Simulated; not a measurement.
We consider tetradymite Sb2Te3, described by PBE-D3(BJ) (PAW).

Rigid layers of the crystal as relaxed at this level are moved apart or together:

```
run  layer repeat (Å)  energy against free layers (meV/Å²)  gap on the mesh (eV)
---  ----------------  -----------------------------------  --------------------
1              9.8533                               -29.35                 0.000
2              10.003                               -29.48                 0.000
3              10.153                               -28.75                 0.000
4              10.353                               -27.00                 0.169
5              10.653                               -23.61                 0.356
6              11.153                               -17.76                 0.512
7              12.153                                -9.23                 0.615
8              14.153                                -2.77                 0.693
```

The lowest energy of these points lies at a layer repeat of 10.00 Å.

Spin–orbit coupling is not included.
